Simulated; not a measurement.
Reaction (SMILES): [CH]=O (CHO) -> [CH-]=O (an electron is taken up)

Wanted: adiabatic electron affinity (0 K, with zero-point energies), in eV. Positive where the reaction releases energy. Terms: non-relativistic; open shells spin-unrestricted; spin-orbit terms left out; dispersion terms only where a functional's name holds one; valence correlation only; 6-31G* and kin with 6d, 5d where marked. CBS(X,Y): correlation extrapolated as X^-3; Hartree-Fock from the larger set. First-principles rows: single points at B3LYP-D3(BJ) geometries, with unscaled harmonic terms from B3LYP/6-31G* at its own minima. Sets without +, aug- or the D of def2-TZVPD hold no diffuse functions, which anions need.

```csv
species,coefficient,"E at PBE/6-31G*, Eh","E at wB97M-V/def2-TZVPD, Eh","zero-point energy, kcal/mol"
[CH]=O (CHO),+1,-113.72212,-113.86423,8.20
[CH-]=O,-1,-113.69351,-113.87083,5.82
```

Coupled cluster is a level with limits of its own, used here on species with T1 under 0.025 (0.045 for open shells) and stable references: CCSD(T)/CBS(aug-cc-pVTZ,aug-cc-pVQZ). Value to compare with, CCSD(T)/CBS(aug-cc-pVTZ,aug-cc-pVQZ): 0.34 eV. 1 Eh = 27.2114 eV and 1 eV = 23.0605 kcal/mol.

Question: Compute it at each level from the table, and compare with CCSD(T)/CBS(aug-cc-pVTZ,aug-cc-pVQZ).

Answer: 
- PBE/6-31G*: the sum of coefficient times E is -0.02861 Eh, or -0.779 eV; the thermal terms add 0.103. Result: -0.68 eV. Its difference against CCSD(T)/CBS(aug-cc-pVTZ,aug-cc-pVQZ) is -1.02 eV.
- wB97M-V/def2-TZVPD: the sum of coefficient times E is 0.00660 Eh, or 0.180 eV; the thermal terms add 0.103. Result: 0.28 eV. Its difference against CCSD(T)/CBS(aug-cc-pVTZ,aug-cc-pVQZ) is -0.06 eV.
